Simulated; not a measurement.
One start relaxed at several levels (unnamed code in cc-pVTZ; correlated levels with the program's default frozen cores; the program runs unrestricted): BH, multiplicity 3.

```xyz
2

B      0.3190     0.0922    -0.4808
H     -0.3190    -0.0922     0.4808
```
Charge 0, spin multiplicity 3.

FCI started from a stationary point reached with frozen-core CCSD(T)/cc-pVTZ. Bonds are judged by distance (1.2 times the sum of covalent radii, 1.32 for bridging hydrogen, 1.5 where pieces are held stiffly; atoms across a flat four-ring of two O, N, S or halogen bridges, and doubly bridged s-block atoms, are not joined).

The multiplicity alone is fixed; the levels may sit in different spatial states.

```
level         first stationary point  lowering from it (kcal/mol)  final structure  point group  B–H bonds (Å)  lowest mode (cm⁻¹)  rough cost (core-s, shared machine)
------------  ----------------------  ---------------------------  ---------------  -----------  -------------  ------------------  -----------------------------------
HF                           minimum                          0.0       same bonds          C∞v          1.179                2777                                    2
B3LYP (VWN5)                 minimum                          0.0       same bonds          C∞v          1.192                2610                                    5
MP2                          minimum                          0.0       same bonds          C∞v          1.184                2718                                    5
CCSD(T)                      minimum                          0.0       same bonds          C∞v          1.194                2616                                   40
FCI                          minimum                          0.0       same bonds          C∞v          1.194                2609       100 (from a pre-relaxed start)
```

HF: At this level the state lies 12.5 kcal/mol above the end found at multiplicity 1, a state with doubts of its own.
HF, B3LYP (VWN5): At the end point <S²> = 2.00.
B3LYP (VWN5): At this level the state lies 26.0 kcal/mol above the end found at multiplicity 1.
MP2: At this level the state lies 22.9 kcal/mol above the end found at multiplicity 1.
MP2, CCSD(T): At the end point <S²> of the reference = 2.00.
CCSD(T): At this level the state lies 30.3 kcal/mol above the end found at multiplicity 1.
FCI: At this level the state lies 30.4 kcal/mol above the end found at multiplicity 1.
FCI: Full CI is exact only within this basis and frozen core, and gives the lowest state of the symmetry of its starting determinant.
